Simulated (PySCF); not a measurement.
Geometries of 3 isomers of C4H4O2, from PBE0-D3(BJ)/def2-SVP geometry optimisation, gas phase in PySCF. One conformer each, no zero-point energy, no frequencies.

**Question.** Which isomer lies lowest at this level?
A.
```xyz
10
angstrom
C      2.897    0.255   -0.060
C      1.695    0.341    0.052
C      0.260    0.525    0.187
O     -0.289    1.593    0.151
O     -0.362   -0.642    0.357
C     -1.771   -0.568    0.499
H      3.964    0.174   -0.164
H     -2.230   -0.115   -0.392
H     -2.119   -1.600    0.623
H     -2.045    0.037    1.376
```
B.
```xyz
10
angstrom
O      1.184   -0.491   -1.310
C      1.035   -0.086   -0.185
O      2.062    0.183    0.633
C     -0.283    0.176    0.468
C     -1.466   -0.641    0.028
C     -1.440    0.574   -0.406
H      2.867   -0.015    0.131
H     -0.205    0.545    1.501
H     -1.913   -1.628    0.090
H     -1.851    1.392   -0.989
```
C.
```xyz
10
angstrom
C      2.151   -0.483    0.856
C      1.233    0.052    0.278
C      0.146    0.703   -0.435
C     -1.180   -0.035   -0.459
O     -1.969    0.049   -1.360
O     -1.397   -0.748    0.646
H      2.962   -0.960    1.374
H      0.417    0.898   -1.483
H     -0.059    1.690    0.018
H     -2.270   -1.157    0.543
```

**Answer.** C. That is `C#CCC(=O)O` (3-butynoic acid), 7.4 kcal/mol below the next.

```
      SMILES                   atoms numbered as above      E (Eh)  relative (kcal/mol)  relative (kJ/mol)  dipole (D)
  C#CCC(=O)O    [CH:1]#[C:2][CH2:3][C:4](=[O:5])[OH:6]  -304.65806                  0.0                0.0        1.23
O=C(O)C1C=C1  [O:1]=[C:2]([OH:3])[CH:4]1[CH:5]=[CH:6]1  -304.64633                  7.4               30.8        1.33
  C#CC(=O)OC     [CH:1]#[C:2][C:3](=[O:4])[O:5][CH3:6]  -304.63566                 14.1               58.8        1.77
```

As drawn, the lowest has an O–H bond, which the highest lacks.

Timing: 3 timed runs behind this (PBE0-D3(BJ)/def2-SVP geometry optimisation; inputs of 10 atoms) took 39 to 65 s of wall time each, on one thread (processor not recorded).
